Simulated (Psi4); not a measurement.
# AlO (SMILES [O]=[Al]) at UDSD-PBEP86/def2-TZVPPD (density fitting for correlation)

Aim: the vertical ionisation energy of AlO at UDSD-PBEP86/def2-TZVPPD (density fitting for correlation), from 2 runs. The job is set up through a Python script.

Program for the calculation: Psi4 1.11.

1 further run of the same task is left out (it didn't finish).

**1. The molecule**

AlO: 2 atoms, total charge 0, spin state doublet. SMILES: `[O]=[Al]`. The coordinates come from a PBE0-D4/def2-TZVP relaxation.

Bond lengths: O1–Al2 1.620 Å.

**2. The energy at UDSD-PBEP86/def2-TZVPPD (density fitting for correlation)**

The input, calc.py:

```python
import psi4

psi4.set_memory('2200 MB')
psi4.set_num_threads(1)
psi4.set_output_file('output.dat', False)

molecule = psi4.geometry("""
0 2
O
Al 1 1.61989
units angstrom
symmetry c1
no_reorient
no_com
""")

psi4.set_options({
    'basis': 'def2-TZVPPD',
    'reference': 'uks',
    'puream': True,
    'e_convergence': 1e-09,
    'd_convergence': 1e-08,
    'scf_type': 'pk',
    'dft_radial_points': 99,
    'dft_spherical_points': 590,
    'num_frozen_docc': 6,
    'maxiter': 100,
})

result, w = psi4.energy('DSD-PBEP86', return_wfn=True)
print(f'DSD-PBEP86 energy: {result:.10f} Eh')
```

Command:

```sh
python calc.py
```

output.dat:

```text
[...]
  Running in c1 symmetry.
[...]
  Nuclear repulsion =   33.974177203192809
[...]
  Multiplicity = 2
[...]
  Nalpha       = 11
  Nbeta        = 10
[...]
    Number of basis functions: 88
[...]
   @UKS iter   1:  -316.78360552018279   -5.49603e-01   9.54216e-03 ADIIS/DIIS
[...]
   @UKS iter  19:  -317.11245302829678   -3.41061e-12   6.14361e-09 DIIS
[...]
   @S^2 Observed:                7.968425514E-01
[...]
    Orbital Energies [Eh]
    ---------------------
    Alpha Occupied:
       1A    -57.639311     2A    -20.046229     3A     -4.652124
       4A     -3.047465     5A     -3.042545     6A     -3.042545
       7A     -1.147311     8A     -0.539006     9A     -0.423458
      10A     -0.423458    11A     -0.345064
    Alpha Virtual:
      12A      0.001675    13A      0.001675    14A      0.045203
      15A      0.053010    16A      0.099770    17A      0.099770
      18A      0.107577    19A      0.117777    20A      0.117777
      21A      0.159003    22A      0.159003    23A      0.175616
      24A      0.279896    25A      0.294877    26A      0.294877
[...]
  @UKS Final Energy:  -317.11245302829678
   => Energetics <=
    Nuclear Repulsion Energy =             33.9741772031928093
    One-Electron Energy =                -508.7009179360301232
    Two-Electron Energy =                 165.3325287173936431
    DFT Exchange-Correlation Energy =      -7.7182410128531034
    Empirical Dispersion Energy =           0.0000000000000000
    VV10 Nonlocal Energy =                  0.0000000000000000
    Total Energy =                       -317.1124530282967839
[...]
 Multipole Moments:
 ------------------------------------------------------------------------------------
     Multipole            Electronic (a.u.)      Nuclear  (a.u.)        Total (a.u.)
 ------------------------------------------------------------------------------------
 L = 1.  Multiply by 2.5417464519 to convert [e a0] to [Debye]
 Dipole X            :          0.0000000            0.0000000            0.0000000
 Dipole Y            :         -0.0000000            0.0000000           -0.0000000
 Dipole Z            :          2.0376363           -0.5640171            1.4736193
 Magnitude           :                                                    1.4736193
[...]
```

The script printed:

```text
DSD-PBEP86 energy: -317.2660781106 Eh
```

Run time: 20 s. Hardware: 1 thread of Intel Xeon at 2.50GHz (Skylake/Cascade Lake), shared host; peak memory 0.59 GiB.

**3. The singlet cation at the same level**

The input, job.py:

```python
import psi4

psi4.set_memory(2200000000)
psi4.set_num_threads(1)
psi4.core.set_output_file('psi4.out', False)

m = psi4.geometry("""
1 1
O
Al 1 1.61989
units angstrom
symmetry c1
no_reorient
no_com
""")

options = {'basis': 'def2-TZVPPD', 'puream': True, 'e_convergence': 1e-09, 'd_convergence': 1e-08, 'scf_type': 'pk', 'dft_radial_points': 99, 'dft_spherical_points': 590, 'num_frozen_docc': 6}
psi4.set_options(options)

e_tot = psi4.energy("DSD-PBEP86", molecule=m)
print('E =', round(e_tot, 9))
```

Command:

```sh
python job.py
```

psi4.out:

```text
[...]
  Running in c1 symmetry.
[...]
  Nuclear repulsion =   33.974177203192809
[...]
  Multiplicity = 1
[...]
  Nalpha       = 10
  Nbeta        = 10
[...]
    Number of basis functions: 88
[...]
   @RKS iter   1:  -316.36386385956183   -1.29861e-01   9.47709e-03 DIIS/ADIIS
[...]
   @RKS iter  12:  -316.72864692137506   -1.22782e-11   4.16516e-09 DIIS
[...]
    Orbital Energies [Eh]
    ---------------------
    Doubly Occupied:
       1A    -58.008929     2A    -20.318668     3A     -5.012223
       4A     -3.403873     5A     -3.403873     6A     -3.402332
       7A     -1.365430     8A     -0.683070     9A     -0.668398
      10A     -0.668398
[...]
  @RKS Final Energy:  -316.72864692137506
   => Energetics <=
    Nuclear Repulsion Energy =             33.9741772031928093
    One-Electron Energy =                -502.1004954020692139
    Two-Electron Energy =                 159.0310492629295709
    DFT Exchange-Correlation Energy =      -7.6333779854282637
    Empirical Dispersion Energy =           0.0000000000000000
    VV10 Nonlocal Energy =                  0.0000000000000000
    Total Energy =                       -316.7286469213750593
[...]
 Multipole Moments:
 ------------------------------------------------------------------------------------
     Multipole            Electronic (a.u.)      Nuclear  (a.u.)        Total (a.u.)
 ------------------------------------------------------------------------------------
 L = 1.  Multiply by 2.5417464519 to convert [e a0] to [Debye]
 Dipole X            :         -0.0000000            0.0000000           -0.0000000
 Dipole Y            :          0.0000000            0.0000000            0.0000000
 Dipole Z            :          3.6337063           -0.5640171            3.0696893
 Magnitude           :                                                    3.0696893
[...]
```

Standard output:

```text
E = -316.906640795
```

It took 11 s on 1 thread of Intel Xeon at 2.50GHz (Skylake/Cascade Lake), shared host; peak memory 0.59 GiB.

**4. Summary of results**

At UDSD-PBEP86/def2-TZVPPD (density fitting for correlation), 6 core orbitals frozen:

| quantity | value |
| --- | --- |
| doublet AlO: total energy | -317.26608 Eh |
| doublet AlO: HOMO energy (SCF part's orbitals) (highest over α and β) | -9.39 eV |
| doublet AlO: LUMO energy (SCF part's orbitals) (lowest over α and β) | -1.93 eV |
| doublet AlO: ⟨S²⟩ | 0.797 |
| singlet cation: total energy | -316.90664 Eh |
| singlet cation: HOMO energy (SCF part's orbitals) | -18.19 eV |
| singlet cation: LUMO energy (SCF part's orbitals) | -10.82 eV |
| singlet cation: HOMO–LUMO gap (SCF part's orbitals) | 7.37 eV |
| vertical ionisation energy (to the singlet cation) | 9.781 eV |

**Reading.** The vertical ionisation energy comes to 9.78 eV (226 kcal/mol). Only the singlet of the ionised species was computed; a triplet could lie lower.
